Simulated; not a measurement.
**How the band gap of rhombohedral A7 Bi moves with the method**

No measured gap is used here.

```csv
level (code),value (eV),cell (Å³/atom)
LDA,0.00,35.38
LDA+SOC,0.00,35.38
PBE,0.00,35.38
PBE+SOC,0.00,35.38
PBEsol,0.00,35.38
r²SCAN,0.00,35.38
r²SCAN+SOC,0.00,35.38
HSE06,0.00,35.38
Hartree–Fock,___,63.46
```

Problem. What belongs in the gaps?

Solution. 
- Hartree–Fock, value (eV): 4.73

Computed values are for a static lattice. Spin–orbit coupling is included only where a level's name says +SOC; with heavier elements it mostly lowers gaps and can invert bands. A gap of zero means that the bands touch or overlap; how far they overlap is not shown.  Hartree–Fock: the cell comes from a level without a dispersion term, which matters for the spacing of layers, chains or molecules. Values are at the measured cell; Hartree–Fock at the level's own equilibrium cell, where the layers have moved far apart. Its gap is thus that of widely spaced layers, and its difference from the other rows mixes the effect of the method with that of the structure. Cutoffs and k meshes differ between the levels. The program's density-functional and Hartree–Fock values are scalar-relativistic unless marked +SOC, with PAW data made under PBE.
